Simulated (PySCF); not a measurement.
Isomers of C5H6O. Theory: PySCF 2.14.0, PBE0-D3(BJ)/def2-SVP geometry optimisation, gas phase. One conformer each; no zero-point energy, no entropy. No frequencies were run at this level. Point groups hold within 0.08 Å.

Question: Order them by energy at this level, lowest first, and give relative energies in kcal/mol.
A. `CC1=CCC1=O`
B. 2-cyclopenten-1-one (`O=C1C=CCC1`)
C. `[CH2:1]=[CH:2]/[CH:3]=[CH:4]/[CH:5]=[O:6]` with C1–C2–C3–C4 180°, C3–C4–C5–O6 179°
D. `Cc1ccco1`
E. `[CH2:1]=[C:2]1[CH:3]=[C:4]1[O:5][CH3:6]` with C3–C4–O5–C6 -179°
F. `Cc1ccoc1`
G. `[CH2:1]=[C:2]=[CH:3][C:4]([CH3:5])=[O:6]` with C2–C3–C4–C5 -2°
H. `[CH2:1]=[CH:2][C:3](=[O:4])[CH:5]=[CH2:6]` with C1–C2–C3–O4 0°, C2–C3–C5–C6 180°
I. `[CH:1]#[C:2][CH:3]1[CH2:4][O:5][CH2:6]1` with C2–C3–C4–O5 130°, C3–C4–O5–C6 -11°, C4–O5–C6–C3 11°, C2–C3–C6–O5 -130°

Answer: B (0.0), D (2.1), F (4.6), A (22.3), C (25.7), H (28.0), G (33.7), I (68.9), E (76.4).

As drawn, the lowest has a C=O bond, which the highest lacks; the highest has a three-membered ring, which the lowest lacks. Neighbours under 2.5 kcal/mol apart (O=C1C=CCC1 and Cc1ccco1; Cc1ccco1 and Cc1ccoc1; C=C/C=C/C=O and C=CC(=O)C=C) can change places with a better method, another conformer or zero-point energy.

| SMILES | E (Eh) | E rel (kcal/mol) | dipole (D) | point group | A, B, C (MHz) |
| --- | --- | --- | --- | --- | --- |
| O=C1C=CCC1 | -268.85090 | 0.0 | 3.62 | Cs | 7466, 3597, 2503 |
| Cc1ccco1 | -268.84756 | 2.1 | 0.53 | Cs | 8850, 3564, 2582 |
| Cc1ccoc1 | -268.84363 | 4.6 | 0.86 | Cs | 8962, 3385, 2495 |
| CC1=CCC1=O | -268.81531 | 22.3 | 3.07 | Cs | 5432, 3869, 2326 |
| C=C/C=C/C=O | -268.80991 | 25.7 | 3.90 | Cs | 28701, 1343, 1283 |
| C=CC(=O)C=C | -268.80630 | 28.0 | 2.35 | C2v | 10432, 2283, 1873 |
| C=C=CC(C)=O | -268.79720 | 33.7 | 3.44 | – | 8494, 2211, 1796 |
| C#CC1COC1 | -268.74115 | 68.9 | 1.34 | Cs | 10429, 2390, 2149 |
| C=C1C=C1OC | -268.72922 | 76.4 | 2.03 | near Cs | 7007, 2824, 2039 |

Q: As an exercise, what shares would exp(−E/RT) give at 298.15 K from these electronic energies alone (no entropy, no degeneracies)?

A: RT = 0.592 kcal/mol: O=C1C=CCC1 97.1 %, Cc1ccco1 2.8 %, Cc1ccoc1 under 0.1 %, CC1=CCC1=O under 0.1 %, C=C/C=C/C=O under 0.1 %, C=CC(=O)C=C under 0.1 %, C=C=CC(C)=O under 0.1 %, C#CC1COC1 under 0.1 %, C=C1C=C1OC under 0.1 %.

Run times: 9 timed runs behind this (PBE0-D3(BJ)/def2-SVP geometry optimisation; inputs of 12 atoms) took 14 to 86 s of wall time each (median 37 s), on one thread of Arm Neoverse V1 or Arm Neoverse V2 (where recorded). Some hosts were shared with other jobs.
